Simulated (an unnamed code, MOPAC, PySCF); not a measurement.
Complex: HCl (SMILES Cl) (first 2 atoms) with HCl (SMILES Cl); geometry from B3LYP-D3(BJ)/def2-TZVP, rigid monomers moved along the line of their centres of mass till Cl1···H4 is 4.48 Å.
(charge 0, multiplicity 1):
```csv
atom,x (Å),y (Å),z (Å)
Cl,0.1615,0.4701,0.0703
H,-0.6097,-0.4458,-0.3928
Cl,-1.1325,-1.7427,5.2055
H,-0.7130,-1.0972,4.1726
```

Interaction energies are E(AB) − E(A) − E(B) at the monomers' geometry in the complex; basis-set methods are counterpoise corrected. Rows marked so take none.

Correlated levels freeze the cores. CBS: X⁻³ extrapolation of the correlation energy, Hartree–Fock from the larger set. Rows in 3-21G, 6-31G*, LANL2DZ, STO-3G carry no dispersion term and start afresh at each structure (6-31G* with six Cartesian d functions). MP2/6-31G* freezes PySCF's default core. LANL2DZ brings its own core potentials from Na on. The state reached by PM6, PM7 isn't checked; PM7 holds dispersion and hydrogen-bond terms.

The values were computed with the unnamed code (Gaussian orbitals); MOPAC for PM6, PM7 (differences of heats of formation); PySCF for 3-21G rows, 6-31G* rows, LANL2DZ rows, STO-3G rows, the dispersion terms. Each number belongs to the level named beside it.

Other levels give for the interaction energy: PBE/def2-TZVPPD -12.4; B3LYP/def2-TZVPPD -9.1; B3LYP-D3(BJ)/def2-TZVPPD -13.9; wB97M-V/def2-TZVPPD -14.2; MP2/CBS(aug-cc-pV(T+d)Z, aug-cc-pV(Q+d)Z) + ΔCCSD(T)/aug-cc-pV(T+d)Z -14.3 meV.

Common cheap choices:

```json
[
 {"level": "PM6", "interaction energy (meV)": "-7.7", "less -14.3 (MP2/CBS(aug-cc-pV(T+d)Z, aug-cc-pV(Q+d)Z) + ΔCCSD(T)/aug-cc-pV(T+d)Z)": "6.6"},
 {"level": "PM7", "interaction energy (meV)": "-13.8", "less -14.3 (MP2/CBS(aug-cc-pV(T+d)Z, aug-cc-pV(Q+d)Z) + ΔCCSD(T)/aug-cc-pV(T+d)Z)": "0.6"},
 {"level": "HF/STO-3G (no counterpoise)", "interaction energy (meV)": "-8.5", "less -14.3 (MP2/CBS(aug-cc-pV(T+d)Z, aug-cc-pV(Q+d)Z) + ΔCCSD(T)/aug-cc-pV(T+d)Z)": "5.9"},
 {"level": "BP86/6-31G* (no counterpoise)", "interaction energy (meV)": "-10.3", "less -14.3 (MP2/CBS(aug-cc-pV(T+d)Z, aug-cc-pV(Q+d)Z) + ΔCCSD(T)/aug-cc-pV(T+d)Z)": "4.1"},
 {"level": "B3LYP/3-21G (no counterpoise)", "interaction energy (meV)": "-11.3", "less -14.3 (MP2/CBS(aug-cc-pV(T+d)Z, aug-cc-pV(Q+d)Z) + ΔCCSD(T)/aug-cc-pV(T+d)Z)": "3.0"},
 {"level": "B3LYP/LANL2DZ (no counterpoise)", "interaction energy (meV)": "-11.6", "less -14.3 (MP2/CBS(aug-cc-pV(T+d)Z, aug-cc-pV(Q+d)Z) + ΔCCSD(T)/aug-cc-pV(T+d)Z)": "2.7"},
 {"level": "M06-2X/6-31G* (no counterpoise)", "interaction energy (meV)": "-15.3", "less -14.3 (MP2/CBS(aug-cc-pV(T+d)Z, aug-cc-pV(Q+d)Z) + ΔCCSD(T)/aug-cc-pV(T+d)Z)": "-1.0"},
 {"level": "MP2/6-31G*", "interaction energy (meV)": "-13.3", "less -14.3 (MP2/CBS(aug-cc-pV(T+d)Z, aug-cc-pV(Q+d)Z) + ΔCCSD(T)/aug-cc-pV(T+d)Z)": "1.1"}
]
```

The unnamed code is a first-principles code.
